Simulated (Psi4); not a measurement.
**AlNH2Cl (SMILES [NH2][Al][Cl]) at UB3LYP/6-31G(d) (Cartesian functions)**

Aim: the vertical doublet–quartet gap of AlNH2Cl at UB3LYP/6-31G* (Cartesian functions), from 2 runs. 

The results are computed with Psi4 1.11.

1 further run of the same task is left out (set aside as unsound or not needed).

## Step 1: The molecule

AlNH2Cl: 5 atoms, total charge 0, spin state doublet. As SMILES, `[NH2][Al][Cl]`. The coordinates come from a PBE0-D4/def2-TZVP relaxation. This is one conformer, not always the lowest.

Bond lengths: N1–Al2 1.765 Å, Al2–Cl3 2.116 Å, N1–H4 1.007 Å, N1–H5 1.009 Å. Angles: N1–Al2–Cl3 116.7°, Al2–N1–H4 124.9°, Al2–N1–H5 124.1°, H4–N1–H5 111.0°.

## Step 2: A single-point energy at UB3LYP/6-31G(d) (Cartesian functions)

File alclh2n.in:

```
memory 2200 MB

molecule {
  0 2
  N     -0.549400     0.461700    -0.232000
  Al     0.402600    -0.291600     1.049100
  Cl     1.907000    -1.649700     0.440800
  H     -1.293600     1.123300    -0.083500
  H     -0.416600     0.282700    -1.215900
  symmetry c1
}

set {
  reference uks
  puream false
  e_convergence 1e-09
  d_convergence 1e-08
  scf_type pk
  dft_radial_points 99
  dft_spherical_points 590
  maxiter 100
}

e_tot, wfn = energy("b3lyp/6-31G*", return_wfn=True)
oeprop(wfn, "DIPOLE", "MAYER_INDICES", "LOWDIN_CHARGES")
```

Started as:

```console
$ psi4 -i alclh2n.in -o alclh2n.out -n 1
```

alclh2n.out:

```text
[...]
  Running in c1 symmetry.
[...]
  Nuclear repulsion =  119.524169334353630
[...]
  Multiplicity = 2
[...]
  Nalpha       = 20
  Nbeta        = 19
[...]
    Number of basis functions: 57
[...]
   @UKS iter   1:  -758.31453122311689   -1.25514e-01   1.50610e-02 ADIIS/DIIS
[...]
   @UKS iter  14:  -758.64716718552688   -1.59162e-12   4.76997e-09 DIIS
[...]
   @S^2 Observed:                7.515728274E-01
[...]
    Orbital Energies [Eh]
    ---------------------
    Alpha Occupied:
       1A   -101.519962     2A    -56.075305     3A    -14.320747
       4A     -9.438561     5A     -7.199152     6A     -7.194491
       7A     -7.194260     8A     -4.161752     9A     -2.715888
      10A     -2.715154    11A     -2.711804    12A     -0.839045
      13A     -0.799858    14A     -0.491310    15A     -0.448951
      16A     -0.378255    17A     -0.323840    18A     -0.320544
      19A     -0.267548    20A     -0.214192
    Alpha Virtual:
      21A     -0.031244    22A      0.025378    23A      0.031848
      24A      0.117433    25A      0.131199    26A      0.152185
[...]
  @UKS Final Energy:  -758.64716718552688
   => Energetics <=
    Nuclear Repulsion Energy =            119.5241693343536298
    One-Electron Energy =               -1286.5807746576115278
    Two-Electron Energy =                 452.4450533068701930
    DFT Exchange-Correlation Energy =     -44.0356151691393265
    Empirical Dispersion Energy =           0.0000000000000000
    VV10 Nonlocal Energy =                  0.0000000000000000
    Total Energy =                       -758.6471671855268823
[...]
 Multipole Moments:
 ------------------------------------------------------------------------------------
     Multipole            Electronic (a.u.)      Nuclear  (a.u.)        Total (a.u.)
 ------------------------------------------------------------------------------------
 L = 1.  Multiply by 2.5417464519 to convert [e a0] to [Debye]
 Dipole X            :          2.9356114           -3.7462745           -0.8106630
 Dipole Y            :         -2.4138143            3.1189524            0.7051381
 Dipole Z            :          2.5201986           -2.6086102           -0.0884116
 Magnitude           :                                                    1.0780589
[...]
```

Wall time 14 s (1 thread of AMD EPYC 7B13 (Zen 3), shared host); peak memory 0.62 GiB.

## Step 3: The quartet: energy and forces at UB3LYP/6-31G(d) (Cartesian functions)

File run_ase.py:

```python
import numpy as np
from ase.calculators.psi4 import Psi4
from ase import Atoms

atoms = Atoms(['N', 'Al', 'Cl', 'H', 'H'], positions=[
    [-0.549400, 0.461700, -0.232000],
    [0.402600, -0.291600, 1.049100],
    [1.907000, -1.649700, 0.440800],
    [-1.293600, 1.123300, -0.083500],
    [-0.416600, 0.282700, -1.215900],
])
calc = Psi4(atoms=atoms, method='b3lyp', basis='6-31G*', memory='2200MB', num_threads=1, charge=0, multiplicity=4, label='psi4-calc', reference='uks')
calc.psi4.set_options({'puream': False, 'e_convergence': 1e-09, 'd_convergence': 1e-08, 'scf_type': 'pk', 'dft_radial_points': 99, 'dft_spherical_points': 590, 'maxiter': 100})
atoms.calc = calc

forces = atoms.get_forces()
print(f'energy: {atoms.get_potential_energy():.6f} eV')
print('forces / eV A^-1')
print(np.round(forces, 5))
```

Started as:

```console
$ python run_ase.py
```

psi4-calc.dat:

```text
[...]
  Running in c1 symmetry.
[...]
  Nuclear repulsion =  119.524169334353630
[...]
  Multiplicity = 4
[...]
  Nalpha       = 21
  Nbeta        = 18
[...]
    Number of basis functions: 57
[...]
   @UKS iter   1:  -758.00540392568041    1.83613e-01   1.55650e-02 DIIS/ADIIS
[...]
   @UKS iter  16:  -758.45615304665739   -4.20641e-12   8.68720e-09 DIIS
[...]
   @S^2 Observed:                3.754013716E+00
[...]
    Orbital Energies [Eh]
    ---------------------
    Alpha Occupied:
       1A   -101.521611     2A    -56.046421     3A    -14.472297
       4A     -9.439643     5A     -7.199283     6A     -7.197881
       7A     -7.195014     8A     -4.137951     9A     -2.691794
      10A     -2.690738    11A     -2.689713    12A     -0.985630
      13A     -0.800784    14A     -0.612388    15A     -0.544625
      16A     -0.444778    17A     -0.385408    18A     -0.326099
      19A     -0.319708    20A     -0.207349    21A     -0.093512
    Alpha Virtual:
      22A     -0.011822    23A      0.022823    24A      0.061512
      25A      0.095344    26A      0.137128    27A      0.168299
[...]
  @UKS Final Energy:  -758.45615304665739
   => Energetics <=
    Nuclear Repulsion Energy =            119.5241693343536298
    One-Electron Energy =               -1285.5721873983575279
    Two-Electron Energy =                 451.5828771895275509
    DFT Exchange-Correlation Energy =     -43.9910121721811720
    Empirical Dispersion Energy =           0.0000000000000000
    VV10 Nonlocal Energy =                  0.0000000000000000
    Total Energy =                       -758.4561530466573913
[...]
 Multipole Moments:
 ------------------------------------------------------------------------------------
     Multipole            Electronic (a.u.)      Nuclear  (a.u.)        Total (a.u.)
 ------------------------------------------------------------------------------------
 L = 1.  Multiply by 2.5417464519 to convert [e a0] to [Debye]
 Dipole X            :          2.2387039           -3.7462745           -1.5075706
 Dipole Y            :         -1.8929073            3.1189524            1.2260451
 Dipole Z            :          1.1035095           -2.6086102           -1.5051006
 Magnitude           :                                                    2.4579022
[...]
  -Total Gradient:
     Atom            X                  Y                   Z
    ------   -----------------  -----------------  -----------------
       1        0.036570616384    -0.028084587079     0.062562058234
       2       -0.033517228153     0.023749992132    -0.088496720555
       3       -0.012903752965     0.012117149335     0.012503324889
       4        0.010441463634    -0.009312722428    -0.002597153065
       5       -0.000595527291     0.001532971764     0.016011462817
[...]
```

The script printed:

```text
energy: -20638.643163 eV
forces / eV A^-1
[[-1.88054  1.44417 -3.21707]
 [ 1.72353 -1.22127  4.55068]
 [ 0.66354 -0.62309 -0.64295]
 [-0.53692  0.47888  0.13355]
 [ 0.03062 -0.07883 -0.82334]]
```

Run time: 18 s. Hardware: 1 thread of AMD EPYC 7B13 (Zen 3), shared host; peak memory 0.62 GiB.

## Step 4: Outcome

Level: UB3LYP/6-31G* (Cartesian functions).

| quantity | value |
| --- | --- |
| doublet: total energy | -758.64717 Eh |
| doublet: dipole moment | 2.74 D |
| doublet: HOMO energy (highest over α and β) | -5.83 eV |
| doublet: LUMO energy (lowest over α and β) | -2.94 eV |
| doublet: ⟨S²⟩ | 0.752 |
| quartet: total energy | -758.45615 Eh |
| quartet: dipole moment | 6.25 D |
| quartet: HOMO energy (highest over α and β) | -2.54 eV |
| quartet: ⟨S²⟩ | 3.754 |
| quartet: largest force on an atom | 5.017 eV/Å |
| vertical energy of the quartet above the doublet | 5.198 eV |

**Reading.** At this shape the quartet lies 5.20 eV (502 kJ/mol) above the doublet.
